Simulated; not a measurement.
Molecule: C₂H₇OSi, net charge 0, doublet state. It need not be the lowest isomer of its formula. SMILES: C[Si](C)O
Geometry from a B3LYP-D3(BJ)/def2-TZVP optimisation:
```
Si
O 1 1.6676
H 2 0.9606 1 117.69
C 1 1.8753 2 104.86 3 177.51
H 4 1.0905 1 111.23 2 60.02
H 4 1.0915 5 108.36 1 -122.08
H 4 1.0947 5 108.17 6 -117.32
C 1 1.8865 2 110.61 3 57.81
H 8 1.0914 1 111.91 2 -62.07
H 8 1.0920 9 107.81 1 121.79
H 8 1.0950 9 108.25 10 117.01
```
Charge 0, spin multiplicity 2.


Quantity: enthalpy of formation at 298 K (from the atomisation energy, B3LYP-D3(BJ)/def2-TZVP harmonic zero-point and thermal terms from the program, and the atoms' enthalpies of formation in the G2/97 table, which holds older values for B and Si; no spin-orbit terms, and no core term in the frozen-core levels), in kJ/mol. Cores are frozen in the correlated levels unless marked. UHF or UKS for open shells. No spin-orbit coupling. No relativistic terms. The coupled-cluster limit lacks core correlation, which all-electron functionals hold. CBS marks a two-point X^-3 extrapolation of the correlation energy; Hartree-Fock from the larger set.

```
level             program  enthalpy of formation at 298 K (kJ/mol)
----------------  -------  ---------------------------------------
HF/6-31G*         unnamed                                    845.7
HF/cc-pV(Q+d)Z    unnamed                                    772.8
B3LYP/def2-TZVPD  unnamed                                   -207.7
PBE0/def2-SVP     unnamed                                   -212.1
```

### Question
Estimate the value at CCSD(T)/CBS(cc-pV(T+d)Z,cc-pV(Q+d)Z) as computed with an electronic-structure code.

### Answer
-247.1 kJ/mol, so PBE0/def2-SVP differs from it by 35.0 kJ/mol.
